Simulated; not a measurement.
# YZr: from a trial structure to a relaxed crystal

Computed with DFT PBE, scalar-relativistic, plane waves, PAW. Cutoff 420 eV, Γ-centred k mesh, Gaussian smearing, no spin polarisation in the final step.

The start puts YZr on the nickel arsenide structure type (P6_3/mmc, No. 194), with Y in place of Ni, Zr in place of As, at a guessed volume.

```yaml
crystal:
  lattice:
    - [4.40046, 0.00000, 0.00000]
    - [-2.20023, 3.81091, 0.00000]
    - [0.00000, 0.00000, 6.28637]
  atoms:
    - { symbol: Y, position: [0.00000, 0.00000, 0.00000] }
    - { symbol: Y, position: [0.00000, 0.00000, 0.50000] }
    - { symbol: Zr, position: [0.33333, 0.66667, 0.25000] }
    - { symbol: Zr, position: [0.66667, 0.33333, 0.75000] }
```

Cell and atoms relax at zero pressure; the relaxation can't lower the symmetry of the start. After a coarse first stage the cell is made exact in the group found at 0.06 Å.

The zero of energy is the elements' standard structures at the same level; no fitted shifts are applied.

(1) Describe the relaxed structure.

(2) What are its volume, energy, density and gap?

## Answers

(1) It keeps P6_3/mmc (No. 194), but not the shape of the type it started on. Conventional cell: a = 3.387 Å, c = 10.897 Å. Y is coordinated by 6 Zr at 3.35 Å and 6 Y at 3.39 Å; Zr has 6 Y at 3.35 Å and 6 Zr at 3.39 Å.

```cif
data_structure
_symmetry_space_group_name_H-M 'P6_3/mmc'
_symmetry_Int_Tables_number 194
_cell_length_a 3.3867
_cell_length_b 3.3867
_cell_length_c 10.8967
_cell_angle_alpha 90.000
_cell_angle_beta 90.000
_cell_angle_gamma 120.000
_cell_volume 108.24
loop_
_atom_site_label
_atom_site_type_symbol
_atom_site_symmetry_multiplicity
_atom_site_Wyckoff_symbol
_atom_site_fract_x
_atom_site_fract_y
_atom_site_fract_z
_atom_site_occupancy
Y1 Y 2 a 0.00000 0.00000 0.00000 1
Zr1 Zr 2 c 0.33333 0.66667 0.25000 1
```

(2) The volume per atom is 27.06 Å³ and the density is 5.53 g/cm³. The energy over the elements is 0.13 eV/atom and the gap on the 18×18×4 mesh is 0 eV (a metal).

The final run used a 18×18×4 mesh on its 4-atom cell and 0.10 eV smearing. For metals, differences of a few meV/atom aren't resolved. A structure relaxed within its symmetry needn't be a true minimum. The steps took about 2.9 core-minutes in all.